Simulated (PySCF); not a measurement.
Z-matrix (Å, degrees):
```
C
O 1 1.2347
H 1 1.1102 2 113.95
C 1 1.4181 3 121.84 2 180.00
H 4 1.0825 1 118.33 3 0.00
H 4 1.0831 5 121.75 1 -180.00
```
Charge +1, spin multiplicity 3.

Problem. Predict the total energy and highest occupied spin orbital from PySCF with B3LYP-D3(BJ)/def2-TZVP.

Solution. 
* **total energy**: -4159.80 eV
* **highest occupied spin orbital**: -15.44 eV
